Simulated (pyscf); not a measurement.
**Four-centre exchange: H₂Se + silane (SiH₄) → H₂Se + silane (SiH₄)**

Gas phase, singlet surface, charge 0. Bonds broken: Se1–H2, Si4–H5. Bonds formed: Se1–H5, H2–Si4. Structures and frequencies: ωB97X-D3(BJ)/def2-SVP in PySCF. Correlated levels are frozen-core, on RHF or UHF. ΔMP2 is the change of the MP2 total energy from the triple- to the quadruple-zeta basis.

Transition state (Å):

```xyz
8

Se     1.3642     0.8522    -0.0774
H     -0.5136     0.5330    -0.3364
H      0.7601     1.7325    -1.0991
Si    -0.9347    -0.6644     0.6784
H      0.6971    -0.5110     1.0220
H     -0.3604    -1.5666    -0.3681
H     -2.2045    -1.4166     1.0142
H     -0.9850     0.4164     1.7120
```

One imaginary mode, 1514i cm⁻¹; descent along it reached the two sides named.

```csv
bond,change,reactant side (Å),saddle,product side
Se1–H2,breaks,1.465,1.922,4.0
Si4–H5,breaks,1.489,1.675,3.3
Se1–H5,forms,3.4,1.874,1.465
H2–Si4,forms,3.0,1.625,1.491
```

Electronic energies relative to the separated reactants (kJ/mol):

```
level                             barrier  reaction energy  reverse barrier
--------------------------------  -------  ---------------  ---------------
ωB97X-D3(BJ)/def2-TZVP              365.7              0.0            365.7
PBE/def2-TZVP                       305.2              0.0            305.2
r²SCAN/def2-TZVP                    328.9              0.0            328.9
B3LYP-D3(BJ)/def2-TZVP              349.3              0.0            349.3
PBE0-D3(BJ)/def2-TZVP               333.4              0.0            333.4
M06-2X/def2-TZVP                    360.4              0.0            360.4
ωB97M-D3(BJ)/def2-TZVP              367.2              0.0            367.2
HF/def2-TZVP                        495.1              0.0            495.1
MP2/def2-QZVPP                      380.8              0.0            380.8
CCSD/def2-TZVPP                     395.8              0.0            395.8
CCSD(T)/def2-TZVPP                  375.9              0.0            375.9
CCSD(T)/def2-TZVPP + ΔMP2(QZVPP)    373.5              0.0            373.5
```

With CCSD(T)/def2-TZVPP + ΔMP2(QZVPP) energies and thermal terms (ideal gas, 1 atm, RRHO with modes under 100 cm⁻¹ raised to 100, one conformer, R ln 2 for chiral ones without a mode under 150 cm⁻¹), in kJ/mol:

| T (K) | ΔH‡ | ΔG‡ | ΔH | ΔG |
|---|---|---|---|---|
| 298 | 369.0 | 406.6 | 0.0 | 0.0 |
| 600 | 370.6 | 444.3 | 0.0 | 0.0 |
| 900 | 373.8 | 480.5 | 0.0 | 0.0 |
| 1200 | 377.3 | 515.6 | 0.0 | 0.0 |

The same reactants have a lower exit, to H₃Si–SeH + H₂ (barrier +204.6 kJ/mol at ωB97M-D3(BJ), against +367.2 kJ/mol here). One saddle was located; it need not be the lowest between these sides. The CCSD(T) − MP2 part came from the unnamed code, without density fitting, on the same reference. The frozen core leaves the outer d or s,p core shells of the metals and heavy elements correlated in the MP2 and CC values, and def2-TZVPP describes them poorly, which can shift differences by a few kcal/mol. Elements up to Kr have no core potential and no relativistic terms here.
